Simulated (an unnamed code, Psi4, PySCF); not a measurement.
C₂H₅O₂, charge +1, singlet, at the geometry of the source list. Base run: CCSD(T)/STO-3G (PySCF).

The PySCF input:
```python
from pyscf import gto, scf, cc

mol = gto.Mole()
mol.atom = '''
    C    -0.07943100    0.61048000   -0.06917100
    O     0.08695300    1.81600400   -0.06917100
    O    -1.31588000    0.04088400   -0.06917100
    H    -1.94707700    0.78950200   -0.06917100
    C     0.99434500   -0.43682800   -0.06917100
    H     1.96875800    0.04778500   -0.06917100
    H     0.88923000   -1.07243300    0.81257600
    H     0.88923000   -1.07243300   -0.95091800
    H    -1.48613000   -0.72296300    0.55336600
'''
mol.basis = 'sto-3g'
mol.charge = 1
mol.verbose = 4
mol.build()

mf = scf.RHF(mol)
mf.kernel()

mycc = cc.CCSD(mf)
mycc.kernel()
et = mycc.ccsd_t()
print('E(CCSD(T)) = %.10f' % (mycc.e_tot + et))
```

The same geometry, method and basis name were run in the unnamed code and Psi4 and PySCF, at each program's defaults and at the settings that a row names. The base is PySCF at its defaults. Differences at the defaults can come from grids, fitting, cores and function types together.

```json
[
 {"code and settings": "PySCF, defaults (exact integrals, spherical functions, all electrons correlated)", "ΔE vs base (mEh)": "0.000", "basis functions": "25", "E (Eh)": "-225.41819", "SCF cycles": "12"},
 {"code and settings": "Psi4, defaults (exact integrals, spherical functions, all electrons correlated)", "ΔE vs base (mEh)": "0.000", "basis functions": "25", "E (Eh)": "-225.41819", "SCF cycles": "13"},
 {"code and settings": "unnamed code, defaults (factorised integrals, spherical functions, frozen core)", "ΔE vs base (mEh)": "1.035", "basis functions": "25", "E (Eh)": "-225.41716", "SCF cycles": "-"},
 {"code and settings": "PySCF, frozen core", "ΔE vs base (mEh)": "1.024", "basis functions": "25", "E (Eh)": "-225.41717", "SCF cycles": "12"},
 {"code and settings": "Psi4, exact integrals, spherical functions, frozen core", "ΔE vs base (mEh)": "1.024", "basis functions": "25", "E (Eh)": "-225.41717", "SCF cycles": "13"},
 {"code and settings": "unnamed code, high accuracy, frozen core", "ΔE vs base (mEh)": "1.024", "basis functions": "25", "E (Eh)": "-225.41717", "SCF cycles": "-"}
]
```
